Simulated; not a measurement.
The input, for the program:

```yaml
crystal:
  periodic: [false, false, false]
  atoms:
    - {symbol: N, position_ang: [0.000001, -0.314355, 1.242785]}
    - {symbol: Ga, position_ang: [0.000004, -0.028971, -0.456723]}
    - {symbol: P, position_ang: [0.000002, -0.127277, -2.674925]}
    - {symbol: H, position_ang: [-0.000008, 0.470602, 1.888863]}
basis:
  gaussian: {orbitals: STO-3G}
magnetization: {spin_polarized: false, initial_magnetization: 2}
correlation: {method: fic_mrcisd_q, electrons: valence, active_space: {window: {electrons: 4, orbitals: 3}}}
```

```sh
$ dft run in.yaml --threads 1 --pin off --events-out ev --progress --plain --max-ram 2393MiB
```

Log:

```
353 factors; integrals over basis functions are off by at most 5.2e-5 eV
mean field evaluation 1: about -62361.9391 eV, gradient 4.2e1 eV
mean field evaluation 2: about -62361.9758 eV, gradient 4.2e1 eV
mean field evaluation 4: about -62366.6040 eV, gradient 2.1e1 eV
mean field evaluation 8: about -62370.0869 eV, gradient 5.8e-1 eV
mean field evaluation 16: about -62370.0951 eV, gradient 2.7e-6 eV
mean field evaluation 32: about -62369.5919 eV, gradient 6.1e0 eV
mean field evaluation 64: about -62369.9825 eV, gradient 5.0e-1 eV
mean field evaluation 96: about -62370.9827 eV, gradient 1.3e-2 eV
mean field evaluation 128: about -62370.9975 eV, gradient 1.1e0 eV
mean field evaluation 160: about -62370.9846 eV, gradient 9.4e-1 eV
...
mean field -62371.00613609 eV, -2292.0921989150 hartree, gradient 3.9e-6 eV, S^2 2.000000; 14 other end points of the search recorded, 0 dependent functions left out
reference -62371.00613609 eV, -2292.0921989150 hartree; 28, 26 occupied and 5, 7 virtual orbitals, 353 factors
state -62371.00613609 eV, -2292.0921989150 hartree
...
state -62371.00613609 eV, -2292.0921989150 hartree; corrected -62377.00346023 eV, -2292.3125965121 hartree
state -62370.85758887 eV, -2292.0867399053 hartree
...
state -62370.85758887 eV, -2292.0867399053 hartree; corrected -62376.88965567 eV, -2292.3084142714 hartree
state -62371.00613609 eV, -2292.0921989150 hartree; corrected -62377.00346023 eV, -2292.3125965121 hartree
state -62370.09510469 eV, -2292.0587191287 hartree
...
contracted CI cycle   5: correlation -5.22527526 eV, -0.1920253238 hartree, residual 3.26e-1 eV
contracted CI cycle   6: correlation -5.22849897 eV, -0.1921437930 hartree, residual 1.39e-1 eV
contracted CI cycle   7: correlation -5.22916738 eV, -0.1921683566 hartree, residual 7.89e-2 eV
contracted CI cycle   8: correlation -5.22939727 eV, -0.1921768049 hartree, residual 4.29e-2 eV
contracted CI cycle   9: correlation -5.22946625 eV, -0.1921793400 hartree, residual 2.38e-2 eV
contracted CI cycle  10: correlation -5.22948737 eV, -0.1921801162 hartree, residual 1.20e-2 eV
contracted CI cycle  11: correlation -5.22949309 eV, -0.1921803263 hartree, residual 6.05e-3 eV
contracted CI cycle  12: correlation -5.22949441 eV, -0.1921803750 hartree, residual 3.13e-3 eV
contracted CI cycle  13: correlation -5.22949474 eV, -0.1921803869 hartree, residual 1.47e-3 eV
contracted CI cycle  14: correlation -5.22949481 eV, -0.1921803896 hartree, residual 6.41e-4 eV
state -62370.09510469 eV, -2292.0587191287 hartree; corrected -62376.49569230 eV, -2292.2939363847 hartree
state -62371.00613609 eV, -2292.0921989150 hartree; corrected -62377.00346023 eV, -2292.3125965121 hartree
WARN: 1 active orbitals are nearly empty or full. The corrections depend on them more than the energy does, and are more stable in an active space without them
Total energy: -62377.00346023 eV, -2292.3125965121 hartree
```

Ran on 1 thread of Arm Neoverse V1, shared host: 9.5 s wall, 0.2 GiB peak host memory.
